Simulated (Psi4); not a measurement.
# SiH2F2 (SMILES F[SiH2]F): MP2/aug-cc-pVDZ

Aim: the vertical ionisation energy of SiH2F2 at MP2/aug-cc-pVDZ, from 2 runs. 

Program for the calculation: Psi4 1.11.

## 1. The system as given

SiH2F2 has 5 atoms, charge 0, and is taken as a singlet. As SMILES, `F[SiH2]F`. The shape is that of a PBE0-D4/def2-TZVP optimisation.

Bond lengths: F1–Si2 1.586 Å, Si2–F3 1.586 Å, Si2–H4 1.474 Å, Si2–H5 1.474 Å. Angles: F1–Si2–F3 108.0°, F1–Si2–H4 108.5°, F1–Si2–H5 108.5°, F3–Si2–H4 108.5°, F3–Si2–H5 108.5°, H4–Si2–H5 114.6°.

## 2. A single-point energy at MP2/aug-cc-pVDZ

The input, f2h2si.xyz:

```xyz
5
F2H2Si
F     -1.079010     0.538200     0.980720
Si    -0.005220    -0.000540    -0.054090
F      1.247630    -0.520590     0.766910
H     -0.590470    -1.138740    -0.786300
H      0.427070     1.121680    -0.907250
```

The input, f2h2si.py:

```python
import psi4

psi4.set_memory(2200000000)
psi4.set_num_threads(1)
psi4.set_output_file('psi4.out', False)

with open('f2h2si.xyz') as f:
    atoms = ''.join(f.readlines()[2:])
geom = psi4.geometry('0 1\n' + atoms + 'symmetry c1\nno_reorient\nno_com')

options = {'basis': 'aug-cc-pVDZ', 'reference': 'rhf', 'puream': True, 'e_convergence': 1e-09, 'd_convergence': 1e-08, 'scf_type': 'pk', 'num_frozen_docc': 7, 'mp2_type': 'conv'}
psi4.set_options(options)

e, wfn = psi4.energy("mp2", molecule=geom, return_wfn=True)
print(f'mp2 energy: {e:.10f} Eh')
```

Launch:

```sh
$ python f2h2si.py
```

psi4.out:

```text
[...]
  Running in c1 symmetry.
[...]
  Nuclear repulsion =  118.741930693433218
[...]
  Multiplicity = 1
[...]
  Nalpha       = 17
  Nbeta        = 17
[...]
    Number of basis functions: 91
[...]
   @RHF iter   1:  -489.05308788246322   -7.52493e-01   4.51929e-03 DIIS/ADIIS
[...]
   @RHF iter   9:  -489.11743265753768   -1.64846e-11   5.86496e-09 DIIS
[...]
    Orbital Energies [Eh]
    ---------------------
    Doubly Occupied:
       1A    -68.889564     2A    -26.316224     3A    -26.316217
       4A     -6.225821     5A     -4.334350     6A     -4.332983
       7A     -4.331515     8A     -1.622513     9A     -1.603465
      10A     -0.813238    11A     -0.726050    12A     -0.706141
      13A     -0.702988    14A     -0.669334    15A     -0.652421
      16A     -0.596539    17A     -0.500181
[...]
  @RHF Final Energy:  -489.11743265753768
   => Energetics <=
    Nuclear Repulsion Energy =            118.7419306934332184
    One-Electron Energy =                -917.0396395132502221
    Two-Electron Energy =                 309.1802761622793128
    Total Energy =                       -489.1174326575376767
[...]
 Multipole Moments:
 ------------------------------------------------------------------------------------
     Multipole            Electronic (a.u.)      Nuclear  (a.u.)        Total (a.u.)
 ------------------------------------------------------------------------------------
 L = 1.  Multiply by 2.5417464519 to convert [e a0] to [Debye]
 Dipole X            :         -2.4880469            2.4209281           -0.0671187
 Dipole Y            :         -0.2599708            0.2529776           -0.0069932
 Dipole Z            :        -25.7870451           25.0915189           -0.6955262
 Magnitude           :                                                    0.6987922
[...]
	SCS-MP2 Total Energy (a.u.)        :  -489.61870737817043
	SOS-MP2 Total Energy (a.u.)        :  -489.57498397538706
	SCSN-MP2 Total Energy (a.u.)       :  -489.34829222423360
[...]
	SOS-PI-MP2 Total Energy (a.u.)     :  -489.65124252836199
[...]
	MP2 Total Energy (a.u.)            :  -489.62989563076212
[...]
```

Standard output:

```text
mp2 energy: -489.6298956308 Eh
```

It took 8.7 s on 1 thread of Intel Xeon 6975P-C (Granite Rapids), shared host; peak memory 0.52 GiB.

## 3. The doublet cation at the same level

The input, job.json:

```json
{
 "schema_name": "qcschema_input",
 "schema_version": 1,
 "molecule": {
  "schema_name": "qcschema_molecule",
  "schema_version": 2,
  "symbols": ["F", "Si", "F", "H", "H"],
  "geometry": [-2.03903339, 1.0170506, 1.8532922, -0.00986437, -0.00102045, -0.10221529, 2.357679, -0.98377252, 1.44924986, -1.11582658, -2.15190673, -1.48589165, 0.80704534, 2.119668, -1.71445403],
  "molecular_charge": 1,
  "molecular_multiplicity": 2,
  "fix_symmetry": "c1",
  "fix_com": true,
  "fix_orientation": true
 },
 "driver": "energy",
 "model": {
  "method": "mp2",
  "basis": "aug-cc-pVDZ"
 },
 "keywords": {
  "reference": "uhf",
  "puream": true,
  "e_convergence": 1e-09,
  "d_convergence": 1e-08,
  "scf_type": "pk",
  "num_frozen_docc": 7,
  "mp2_type": "conv",
  "maxiter": 100
 }
}
```

Launch:

```sh
$ psi4 --qcschema job.json -n 1 --memory 2200MB
```

stdout:

```text
[...]
  Running in c1 symmetry.
[...]
  Nuclear repulsion =  118.741930786793503
[...]
  Multiplicity = 2
[...]
  Nalpha       = 17
  Nbeta        = 16
[...]
    Number of basis functions: 91
[...]
   @UHF iter   1:  -488.54388313900074   -2.43288e-01   4.87420e-03 ADIIS/DIIS
[...]
   @UHF iter  14:  -488.65192448626937   -3.69482e-12   5.05681e-09 DIIS
[...]
   @S^2 Observed:                8.018358116E-01
[...]
    Orbital Energies [Eh]
    ---------------------
    Alpha Occupied:
       1A    -69.213648     2A    -26.574842     3A    -26.574835
       4A     -6.546918     5A     -4.659346     6A     -4.653501
       7A     -4.651913     8A     -1.874311     9A     -1.854326
      10A     -1.111719    11A     -0.991327    12A     -0.977224
      13A     -0.970050    14A     -0.921389    15A     -0.909194
      16A     -0.898037    17A     -0.882203
    Alpha Virtual:
      18A     -0.134051    19A     -0.130042    20A     -0.117150
      21A     -0.084801    22A     -0.067904    23A     -0.056886
      24A     -0.034482    25A     -0.025575    26A      0.007887
[...]
  @UHF Final Energy:  -488.65192448626937
   => Energetics <=
    Nuclear Repulsion Energy =            118.7419307867935032
    One-Electron Energy =                -907.4436753147997479
    Two-Electron Energy =                 300.0498200417368366
    Total Energy =                       -488.6519244862693654
  UHF NO Occupations:
  HONO-2 :   15  A 1.9991865
  HONO-1 :   16  A 1.9749000
[...]
 Multipole Moments:
 ------------------------------------------------------------------------------------
     Multipole            Electronic (a.u.)      Nuclear  (a.u.)        Total (a.u.)
 ------------------------------------------------------------------------------------
 L = 1.  Multiply by 2.5417464519 to convert [e a0] to [Debye]
 Dipole X            :         -2.5605035            2.4209281           -0.1395754
 Dipole Y            :         -0.2675598            0.2529777           -0.0145821
 Dipole Z            :        -26.5378968           25.0915188           -1.4463780
 Magnitude           :                                                    1.4531701
[...]
	SCS-MP2 Total Energy (a.u.)        :  -489.13790672760604
	SOS-MP2 Total Energy (a.u.)        :  -489.09332860113796
	SCSN-MP2 Total Energy (a.u.)       :  -488.88729699402091
[...]
	SOS-PI-MP2 Total Energy (a.u.)     :  -489.16689595361601
[...]
	MP2 Total Energy (a.u.)            :  -489.15349562806409
[...]
```

The result, in JSON:

```text
{
 "driver": "energy",
 "model": {
  "method": "mp2",
  "basis": "aug-cc-pVDZ"
 },
 "success": true,
 "return_result": -489.1534956280641,
 "properties": {
  "calcinfo_nbasis": 91,
  "calcinfo_nmo": 91,
  "calcinfo_nalpha": 17,
  "calcinfo_nbeta": 16,
  "calcinfo_natom": 5,
  "nuclear_repulsion_energy": 118.7419307867935,
  "return_energy": -489.1534956280641,
  "scf_one_electron_energy": -907.4436753147997,
  "scf_two_electron_energy": 300.04982004173684,
  "scf_dipole_moment": [-0.13957538998538066, -0.014582104860610345, -1.4463779899858977],
  "scf_total_energy": -488.65192448626937,
  "scf_iterations": 14,
  "mp2_same_spin_correlation_energy": -0.13373437940426963,
  "mp2_opposite_spin_correlation_energy": -0.3678367623904773,
  "mp2_singles_energy": 0.0,
  "mp2_doubles_energy": -0.5015711417947469,
  "mp2_correlation_energy": -0.5015711417947273,
  "mp2_total_energy": -489.1534956280641
 }
}
```

Wall time 8.4 s (1 thread of Intel Xeon 6975P-C (Granite Rapids), shared host); peak memory 0.52 GiB.

## 4. Summary of results

At MP2/aug-cc-pVDZ, 7 core orbitals frozen:

| quantity | value |
| --- | --- |
| singlet SiH2F2: total energy | -489.62990 Eh |
| singlet SiH2F2: HOMO energy (Hartree–Fock orbitals) | -13.61 eV |
| singlet SiH2F2: LUMO energy (Hartree–Fock orbitals) | 1.20 eV |
| singlet SiH2F2: HOMO–LUMO gap (Hartree–Fock orbitals) | 14.81 eV |
| singlet SiH2F2: correlation energy (7 core orbitals frozen) | -512.5 mEh |
| doublet cation: total energy | -489.15350 Eh |
| doublet cation: HOMO energy (Hartree–Fock orbitals) (highest over α and β) | -22.35 eV |
| doublet cation: LUMO energy (Hartree–Fock orbitals) (lowest over α and β) | -11.74 eV |
| doublet cation: correlation energy (7 core orbitals frozen) | -501.6 mEh |
| doublet cation: ⟨S²⟩ of the reference determinant | 0.802 |
| vertical ionisation energy (to the doublet cation) | 12.964 eV |

**Reading.** Removing an electron at fixed nuclei costs 12.96 eV (1251 kJ/mol).
